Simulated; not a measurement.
`CCCCC#N` + CH₃SH → `CCCCSC` + `C#N`  (substitution at a C–C bond)

Computed with an electronic-structure code on PBE0-D4/def2-TZVP structures; ΔE is electronic, products minus reactants. CBS: MP2 limit from def2 TZ/QZ plus the TZ coupled-cluster correction, frozen cores. This one scheme is used for every species. DFT in def2-TZVPP. B3LYP here is the variant with VWN-RPA as its local correlation; programs differ in this. One conformer a species, not always the lowest.

**Question.** Is it downhill or uphill in electronic energy at CCSD(T)/CBS, and by how much? (An estimate is asked.)

**Answer.** Computed: Uphill: ΔE = +8.3 kcal/mol.

**Question.** What do these levels give: LDA (SPW92), PBE-D4, BLYP-D4, B3LYP-D4, BHLYP-D4, ωB97M-V, BLYP, r2SCAN0, CAM-B3LYP, SCS-MP2/def2-TZVPP, CCSD/def2-TZVPP, CCSD/CBS(def2)? (Best estimate.)

**Answer.** Computed: LDA (SPW92) 10.4, PBE-D4 9.4, BLYP-D4 8.6, B3LYP-D4 9.6, BHLYP-D4 10.4, ωB97M-V 9.3, BLYP 11.3, r2SCAN0 11.0, CAM-B3LYP 11.5, SCS-MP2/def2-TZVPP 9.0, CCSD/def2-TZVPP 9.8, CCSD/CBS(def2) 9.1 kcal/mol.

Largest T1 diagnostic among the species: 0.014.

From BLYP to BHLYP (50 % exact exchange), in def2-TZVPP and without D4, ΔE moves by +0.8 kcal/mol. Leaving LDA and LC-ωPBE aside and taking each functional with its dispersion term where it has one, the values, not all of them listed here, spread over 2.4 kcal/mol, from revPBE-D4 to r2SCAN0-D4.

Wall times of runs on species here (3 to 18 atoms): revPBE-D4/def2-TZVPP single point (4 runs), 0.25 to 2.4 s each on 2 to 4 threads, plus one NVIDIA H100 GPU for 2 of the runs; PBE0-D4/def2-TZVP vibrational analysis (3 runs), 3.6 s to 1.8 min each on 2 to 4 threads, plus one NVIDIA H100 GPU for one of the runs. They ran on AMD EPYC 7R13 or Intel Xeon 6975P-C (where recorded). Some hosts and some GPUs were shared, and the program was a development build.
